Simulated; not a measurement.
Results of r²SCAN (plane waves, PAW) for cubic perovskite CsSnBr₃.

Excerpt of the program's output:

```
Crystal: 5 atoms, lattice volume = 198.055 Å³
Basis set: ecut = 560 eV, 6031 PW (Γ), exchange–correlation on 135×135×135 points (27 copies of the dense FFT grid, shifted against one another)
Bands: 27, of which v1, the nominal top of the filled ones, is band 22 counted from 1 (21 counted from 0)
Symmetry: 48 space group operations
Space group: Pm-3m (ITA 221), of the structure as read, at distance tolerance 5.8e-5 Å
k-points: 20 of 216
Functional: x = r2scan, c = r2scan; τ floored in thin density (d = 2e-4 eV/Å³)
SCF iter   1: F=—  HF=-20109.904946 eV  |F-HF|=—  |Δ(HF+E_count)|=         —  Δρ=3.06e-3  dr2=3.04e-2  dr2_τ=7.00e-3
SCF iter   2: F=—  HF=-20109.924327 eV  |F-HF|=—  |Δ(HF+E_count)|=   1.94e-2  Δρ=1.53e-3  dr2=8.84e-3  dr2_τ=1.67e-4
  ...
SCF iter   7: F=—  HF=-20109.922566 eV  |F-HF|=—  |Δ(HF+E_count)|=   7.18e-8  Δρ=2.17e-6  dr2=1.04e-8  dr2_τ=3.17e-10
SCF iter   8: F=-20109.922566 eV  HF=-20109.922566 eV  |F-HF|=1.78e-10  |Δ(HF+E_count)|=   3.08e-9  Δρ=5.34e-7  dr2=3.85e-10  dr2_τ=3.31e-11
SCF 1 converged in 8 iterations: F = -20109.922566 eV  dr2 = 3.85e-10
SCF converged after 8 iterations
Free energy (F): -20109.922566 eV
Internal energy: -20109.922566 eV  (E = F + TS)
E sigma→0 (E₀):  -20109.922566 eV
Fermi energy:    4.860117 eV
--- Forces (eV/Å), atoms counted from 1 ---
  atom   1  Cs    -0.00000000     0.00000000    -0.00000000
  atom   2  Sn     0.00000000     0.00000000     0.00000000
  atom   3  Br    -0.00000000     0.00000000    -0.00000000
  atom   4  Br    -0.00000000    -0.00000000    -0.00000000
  atom   5  Br    -0.00000000    -0.00000000     0.00000000
--- Stress (GPa, compression-positive) ---
       -0.000522       0.000000       0.000000
        0.000000      -0.000522       0.000000
        0.000000       0.000000      -0.000522
  P = ⅓ Tr σ = -0.0005 GPa (-0.005 kbar)
```

### Question
Write an input file that could have produced this run (the log leaves some choices open).

### Answer
This is not unique; one that fits is 
Input:
```yaml
crystal:
  lattice:
    - [5.8290155603, 0.0, 0.0]
    - [0.0, 5.8290155603, 0.0]
    - [0.0, 0.0, 5.8290155603]
  atoms:
    - { symbol: Cs, position: [0.0, 0.0, 0.0] }
    - { symbol: Sn, position: [0.5, 0.5, 0.5] }
    - { symbol: Br, position: [0.5, 0.0, 0.5] }
    - { symbol: Br, position: [0.0, 0.5, 0.5] }
    - { symbol: Br, position: [0.5, 0.5, 0.0] }
basis:
  ecutwfc: 560
  ecutrho_ratio: 4
  xc_grid: 3
kpoints:
  mp_grid: { grid: [6, 6, 6] }
hamiltonian:
  xc: r2scan
  dispersion: none
  pseudopotentials: { kind: paw }
scf:
  occupations: { method: fermi_dirac, width: 0.01 }
  convergence: { dr2_threshold: 0.0000000005 }
output:
  forces: true
  stress: true
  eigenvalues: true
```

The PAW data were made under PBE.

The program is a quantum-chemistry and plane-wave code.
